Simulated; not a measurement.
Input

```yaml
crystal:
  lattice:
    - [3.6147111238, 0.0, 0.0]
    - [-1.8073555619, 3.1304316605, 0.0]
    - [0.0, 0.0, 12.0571205968]
  atoms:
    - { symbol: Pr, position: [1.0, 0.0, 0.0], spin: 2.405 }
    - { symbol: Pr, position: [1.0, 0.0, 0.5], spin: 2.405 }
    - { symbol: Pr, position: [0.3333333333, 0.6666666667, 0.75], spin: -2.616 }
    - { symbol: Pr, position: [0.6666666667, 0.3333333333, 0.25], spin: -2.616 }
hamiltonian:
  xc: r2scan
  pseudopotentials:
    kind: paw
    paw:
      Pr: "pseudopotentials/Pr.paw"
basis:
  ecutwfc: 500
  fft_grid_basis: typed
kpoints:
  mp_grid: { grid: [13, 13, 4], shift: [0, 0, 0] }
magnetization:
  spin_polarized: true
scf:
  occupations: { method: fermi_dirac, width: 0.05 }
output:
  stress: true
```

Terminal output

```
band count auto-derived: 59 (N_el = 52.0; filled up to band 26; 38 by the electrons, moments and atoms)
Engine: dft, aarch64-unknown-linux-gnu
Pseudopotentials: kind: paw
Pseudopotential: Pr, paw, valence charge 13, recommended cutoff 500 eV (meta_gga) 
Functional definition: r2SCAN
  parameter k0 = 0.174
  parameter k1 = 0.065
  parameter a1 = 4.9479
  exchange = r2scan_x(k0 = k0, k1 = k1, a1 = a1)
  correlation = r2scan_c
Crystal: 4 atoms, lattice volume = 136.434 Å³
Basis set: ecut = 500 eV, 3523 PW (Γ), exchange–correlation on 108×108×360 points (64 copies of the dense FFT grid, shifted against one another)
Bands: 59, of which v1, the nominal top of the filled ones, is band 26 counted from 1 (25 counted from 0)
Symmetry: 24 space group operations
Space group: P63/mmc (ITA 194), of the structure as read, at distance tolerance 5.1e-5 Å
Magnetic group: BNS 194.263 (UNI 1493), of the structure as read, at distance tolerance 5.1e-5 Å
k-points: 63 of 676
Non-local potential: Pr, projectors of the file, l = 0: 3, l = 1: 2, l = 2: 2, l = 3: 3
PAW form: soft (Blöchl's): semilocal exchange-correlation on the pseudo side does not see the compensation charge
PAW frozen core: Pr, regenerated for the run's functional (the file was generated under x = pbe(κ = 0.804, μ = 0.2195149727645171), c = pbe(β = 0.06672455060314922))
PAW one-centre angular grid: Pr, 2702 points (default); XC on 160 Gauss nodes
Initial density: superposition of atomic densities (chi_scale 0.1, normalization cell)
Starting moments: Σ|m| = 10.042 μB on 4 of 4 sites
Initial wavefunctions: pseudopotential atomic-orbital guess
Functional: x = r2scan, c = r2scan; τ floored in thin density (d = 2e-4 eV/Å³)
iter 1 solved again at ethr=1.69e-3 eV; its pass at ethr=3.10e-3 eV (dr2=8.78e-1 eV) is discarded
SCF iter   1: F=—  HF=-27788.446120 eV  |F-HF|=—  |Δ(HF+E_count)|=         —  Δρ=3.20e-2 (↑3.20e-2 ↓3.18e-2)  dr2=9.11e-1  dr2_τ=1.07e-2  dr2_m=1.06e0  M=-0.300 μB ∫|m|=9.253 μB  β_m=0.96  ethr=1.69e-3  ⟨swp⟩=2.0  Hψ=31885  notcnv=0
Mixer restart at iter 1: flushing history
spin=Collinear: Kerker preconditioning applied to the charge; magnetization (m = ρ↑ − ρ↓) channel mixes plain (no charge-response kernel on spin).
...
SCF iter  33: F=—  HF=-27794.319637 eV  |F-HF|=—  |Δ(HF+E_count)|=         —  Δρ=4.11e-4 (↑3.87e-4 ↓4.11e-4)  dr2=5.16e-4  dr2_τ=2.13e-6  dr2_m=1.43e-5  M=-0.404 μB ∫|m|=10.503 μB  ethr=2.51e-6  ⟨swp⟩=2.1  Hψ=11830  notcnv=0  defer=1900
Mixer restart at iter 33: flushing history
SCF iter  34: F=—  HF=-27794.345391 eV  |F-HF|=—  |Δ(HF+E_count)|=         —  Δρ=2.38e-5 (↑2.38e-5 ↓1.68e-5)  dr2=1.25e-6  dr2_τ=4.92e-9  dr2_m=8.42e-8  M=-0.333 μB ∫|m|=10.580 μB  β_m=1.00  ethr=2.68e-9  ⟨swp⟩=3.0  Hψ=17784  notcnv=0  defer=611
SCF iter  35: F=—  HF=-27794.345392 eV  |F-HF|=—  |Δ(HF+E_count)|=   8.75e-7  Δρ=1.41e-5 (↑1.41e-5 ↓1.38e-5)  dr2=6.45e-7  dr2_τ=2.82e-9  dr2_m=1.97e-8  M=-0.333 μB ∫|m|=10.579 μB  β_m=1.00  ethr=2.40e-9  ⟨swp⟩=2.2  Hψ=10045  notcnv=0  defer=607  κ⁻¹=1.0e0(r=1)
SCF iter  36: F=—  HF=-27794.345393 eV  |F-HF|=—  |Δ(HF+E_count)|=   1.30e-6  Δρ=1.05e-5 (↑1.05e-5 ↓7.22e-6)  dr2=3.06e-7  dr2_τ=1.20e-9  dr2_m=2.00e-8  M=-0.332 μB ∫|m|=10.579 μB  β_m=1.00  ethr=1.24e-9  ⟨swp⟩=2.1  Hψ=10834  notcnv=0  defer=607  κ⁻¹=5.0e-1(r=2)
SCF iter  37: F=—  HF=-27794.345394 eV  |F-HF|=—  |Δ(HF+E_count)|=   6.21e-7  Δρ=6.05e-6 (↑6.05e-6 ↓3.33e-6)  dr2=1.16e-7  dr2_τ=2.45e-10  dr2_m=7.77e-9  M=-0.332 μB ∫|m|=10.578 μB  β_m=1.00  ethr=5.89e-10  ⟨swp⟩=2.6  Hψ=11256  notcnv=0  defer=616  κ⁻¹=9.0e-3(r=3)
SCF iter  38: F=—  HF=-27794.345394 eV  |F-HF|=—  |Δ(HF+E_count)|=   2.02e-8  Δρ=5.00e-6 (↑5.00e-6 ↓3.09e-6)  dr2=9.08e-8  dr2_τ=2.28e-10  dr2_m=4.20e-9  M=-0.332 μB ∫|m|=10.578 μB  β_m=1.00  ethr=2.23e-10  ⟨swp⟩=1.1  Hψ=7450  notcnv=0  defer=617  κ⁻¹=1.7e-3(r=4)
SCF iter  39: F=—  HF=-27794.345394 eV  |F-HF|=—  |Δ(HF+E_count)|=   7.08e-8  Δρ=1.81e-6 (↑1.13e-6 ↓1.81e-6)  dr2=7.59e-9  dr2_τ=4.47e-11  dr2_m=1.12e-9  M=-0.332 μB ∫|m|=10.578 μB  β_m=1.00  ethr=1.75e-10  ⟨swp⟩=2.1  Hψ=10879  notcnv=0  defer=623  κ⁻¹=3.7e-4(r=5)
SCF iter  40: F=—  HF=-27794.345394 eV  |F-HF|=—  |Δ(HF+E_count)|=  5.82e-10  Δρ=1.35e-6 (↑1.35e-6 ↓8.97e-7)  dr2=4.65e-9  dr2_τ=2.96e-11  dr2_m=2.62e-10  M=-0.332 μB ∫|m|=10.578 μB  β_m=1.00  ethr=1.46e-11  ⟨swp⟩=2.1  Hψ=10980  notcnv=0  defer=621  κ⁻¹=3.1e-4(r=6)
SCF iter  41: F=—  HF=-27794.345394 eV  |F-HF|=—  |Δ(HF+E_count)|=   2.23e-9  Δρ=1.13e-6 (↑1.13e-6 ↓5.96e-7)  dr2=2.37e-9  dr2_τ=9.72e-12  dr2_m=3.42e-10  M=-0.332 μB ∫|m|=10.578 μB  β_m=1.00  ethr=8.93e-12  ⟨swp⟩=2.0  Hψ=10470  notcnv=0  defer=620  κ⁻¹=2.8e-4(r=7)
SCF iter  42: F=-27794.345394 eV  HF=-27794.345394 eV  |F-HF|=3.53e-8  |Δ(HF+E_count)|=   5.07e-9  Δρ=4.44e-6 (↑4.44e-6 ↓7.36e-7)  dr2=3.66e-8  dr2_τ=2.60e-11  dr2_m=6.02e-9  M=-0.332 μB ∫|m|=10.578 μB  ethr=4.56e-12  ⟨swp⟩=1.6  Hψ=18896  notcnv=0
SCF 1 converged in 42 iterations: F = -27794.345394 eV  dr2 = 3.66e-8
Symmetry: 4 space group operations
k-points: 147 of 676 (time reversal used)
Initial density: read from a saved state, or passed on in memory by an earlier SCF of this step, an earlier step, the calling program or the single point that the run made first
Starting moments: Σ|m| = 10.042 μB on 4 of 4 sites; this step starts from the density that it was given
Initial wavefunctions: those read from a saved state, or passed on in memory by an earlier step or the calling program
iter 1 solved again at ethr=7.03e-11 eV; its pass at ethr=1.92e-6 eV (dr2=3.66e-8 eV) is discarded
SCF iter   1: F=—  HF=-27794.345394 eV  |F-HF|=—  |Δ(HF+E_count)|=         —  Δρ=4.44e-6 (↑4.44e-6 ↓7.37e-7)  dr2=3.66e-8  dr2_τ=2.58e-11  dr2_m=6.02e-9  M=-0.332 μB ∫|m|=10.578 μB  ethr=7.03e-11  ⟨swp⟩=1.0  Hψ=69586  notcnv=0
spin=Collinear: Kerker preconditioning applied to the charge; magnetization (m = ρ↑ − ρ↓) channel mixes plain (no charge-response kernel on spin).
SCF iter   2: F=—  HF=-27794.351318 eV  |F-HF|=—  |Δ(HF+E_count)|=   5.92e-3  Δρ=1.00e-3 (↑2.74e-4 ↓1.00e-3)  dr2=9.69e-4  dr2_τ=7.34e-6  dr2_m=3.93e-4  M=-0.364 μB ∫|m|=10.614 μB  ethr=1.92e-6  ⟨swp⟩=1.0  Hψ=58902  notcnv=0
SCF iter   3: F=—  HF=-27794.375618 eV  |F-HF|=—  |Δ(HF+E_count)|=   2.43e-2  Δρ=1.00e-3 (↑1.00e-3 ↓5.37e-4)  dr2=2.41e-3  dr2_τ=4.34e-5  dr2_m=3.23e-4  M=-0.445 μB ∫|m|=10.686 μB  ethr=1.92e-6  ⟨swp⟩=1.0  Hψ=60189  notcnv=0
SCF iter   4: F=—  HF=-27794.382094 eV  |F-HF|=—  |Δ(HF+E_count)|=   6.48e-3  Δρ=2.62e-4 (↑2.50e-4 ↓2.62e-4)  dr2=9.28e-5  dr2_τ=2.16e-6  dr2_m=5.54e-5  M=-0.460 μB ∫|m|=10.769 μB  ethr=1.92e-6  ⟨swp⟩=1.0  Hψ=50803  notcnv=0
```

The calculation hadn't finished when its time ran out.

Open f shells have many self-consistent states, so the state found may not be the lowest.
